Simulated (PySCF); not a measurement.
Gas-phase reaction: 3 CH3SiF3 + CH3C(CH3)2CH3 = 2 (CH3)3SiF + 2 CHF3 + SiHF

Method: PySCF energies plus ideal-gas RRHO corrections (1 bar). † marks an energy on the PBE0/def2-TZVP geometry and frequencies; other levels use their own. MP2 and CCSD(T) freeze the core. 6-31G* has spherical d functions here. All species are closed-shell singlets. B3LYP is the form with VWN-RPA correlation. SiHF: computed as isolated molecules; such fragments, hydroxides, amides, oligomers or adducts are transient or little studied in the gas. MP2 isn't extrapolated to the basis-set limit; its ΔH°(298 K) is 1204.8 kJ in def2-SVP and 1344.7 kJ in def2-TZVPP. CCSD(T) isn't extrapolated to the basis-set limit. The harmonic model lacks anharmonicity and excited electronic states, which grow with temperature; levels with a mode under 35 cm⁻¹ are left out. Internal rotation in CH3SiF3, CH3C(CH3)2CH3, (CH3)3SiF is treated as a harmonic vibration of one conformer, which makes the entropy rough.

| level | ΔE electronic, kJ | ΔH°(298 K), kJ | ΔS°(298 K), J/K | ΔG°(1600 K), kJ |
|---|---|---|---|---|
| B3LYP/6-31G* | 1199 | 1173 | 212 | 838 |
| B3LYP/def2-TZVP† | 1255 | 1229 | 212 | 892 |
| CCSD(T)/def2-SVP† | 1167 | 1141 | 212 | 805 |
| MP2/def2-SVP† | 1231 | 1205 | 212 | 868 |
| r2SCAN/def2-TZVP† | 1296 | 1269 | 212 | 933 |
| LDA/def2-TZVP† | 1247 | 1221 | 212 | 885 |
| ωB97M-V/def2-TZVP† | 1275 | 1249 | 212 | 912 |
ΔH° is lowest at CCSD(T)/def2-SVP† and highest at r2SCAN/def2-TZVP†. No reference value is set beside these.
